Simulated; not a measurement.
Ideal-gas functions of CH5BO (`BOC`) at 800 K and 1 bar, from a frequency run at PBE0-D4/def2-TZVP.

Molar mass 43.86 g/mol, point group Cs (symmetry number 1), electronic degeneracy 1, moments of inertia 9.783, 48.555, 55.164 u Å². Harmonic wavenumbers (cm⁻¹, unscaled): 146, 404, 442, 955, 1029, 1041, 1186, 1189, 1235, 1402, 1488, 1490, 1505, 2540, 2649, 3040, 3123, 3131.

Use S(trans) = R[1.5 ln M + 2.5 ln T − 1.1517]; rotational temperatures θ = 24.2544 K / I; S(rot) = R[ln(√π/σ · √(T³/θAθBθC)) + 1.5]; for each mode x = 1.438777 ν̃/T, S = R[x/(eˣ − 1) − ln(1 − e⁻ˣ)] and H = RT x/(eˣ − 1); 1 cm⁻¹ = 0.0119627 kJ/mol; R = 8.31446 J/(mol·K).

**Question.** By hand: the entropy, in J/(mol·K).

**Answer.** Translation 176.5. Rotation: θ = 2.4792, 0.4995, 0.4397 K, giving 103.1. Vibration, mode by mode: 19.46, 11.15, 10.44, 4.77, 4.29, 4.22, 3.43, 3.42, 3.20, 2.53, 2.24, 2.23, 2.18, 0.49, 0.41, 0.23, 0.20, 0.20, in all 75.1. Electronic 0.0. Sum 354.7 J/(mol·K).

**Question.** By hand: H − E and G − E in kJ/mol, counted from the electronic energy.

**Answer.** Zero-point energy ½ × 27995 × 0.0119627 = 167.4; thermal vibration 33.8; translation, rotation and pV give 4 RT = 26.6. H − E = 227.8 kJ/mol, and G − E = 227.8 − 800 × 354.7/1000 = -56.0 kJ/mol.

Vibration gives 21 % of the entropy, 19.5 J/(mol·K) of it from the mode under 150 cm⁻¹: soft modes count most, and the harmonic formula is weakest for them.

Wall-clock times of runs on this molecule (8 atoms): PBE0-D4/def2-TZVP relaxation, 6 s; PBE0-D4/def2-TZVP vibrational analysis, 28 s. They ran on 4 threads of Arm Neoverse V1. The hosts were shared with other jobs. The program was a development build.
